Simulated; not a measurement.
The first iterations of a band of C$_{2}$H$_{4}$FNS (9 atoms, charge 0, multiplicity 1).

Theory: RKS B3LYP-D4/6-31G*.

```yaml
movable_images: 5
climbing_image: yes
spring: 5.0 eV/Å²
optimiser: quadratic models (default)
start_path: IDPP
force_threshold: 0.03 eV/Å
iteration_limit: 50
end_points: relaxed
```

Initial state:

```xyz
9
Properties=species:S:1:pos:R:3
N -1.286 -0.250 0.196
C -0.093 0.225 0.567
S 0.252 0.964 2.012
C 0.993 0.036 -0.474
F 0.501 -0.601 -1.617
H -1.397 -0.686 -0.710
H -2.075 -0.172 0.823
H 1.798 -0.574 -0.053
H 1.396 1.011 -0.762
```

Final state:

```xyz
9
Properties=species:S:1:pos:R:3
N -1.287 -0.249 0.196
C -0.093 0.224 0.568
S 0.252 0.962 2.013
C 0.993 0.035 -0.474
F 0.501 -0.602 -1.616
H -2.076 -0.170 0.822
H -1.397 -0.684 -0.711
H 1.799 -0.574 -0.053
H 1.395 1.011 -0.762
```

| iteration | highest image above the first end (eV) | largest band force component (eV/Å) |
| --- | --- | --- |
| 1 | 1.598 | 2.907 |
| 2 | 1.472 | 1.434 |
| 3 | 1.412 | 0.422 |
| 4 | 1.306 | 0.994 |

Q: Does the band converge within its limit, and where does its top end?

A: The run converged. It ended after 12 iterations with the highest image 1.134 eV above the first end. A vibrational analysis at the climbing image gives one clearly imaginary mode, 518i cm⁻¹, and a faint second one (20i cm⁻¹) that may be numerical noise or a soft torsion: probably a first-order saddle point.

Run time: 3.4 min on 1 thread of Arm Neoverse V2 (shared host), peak memory 0.27 GiB.
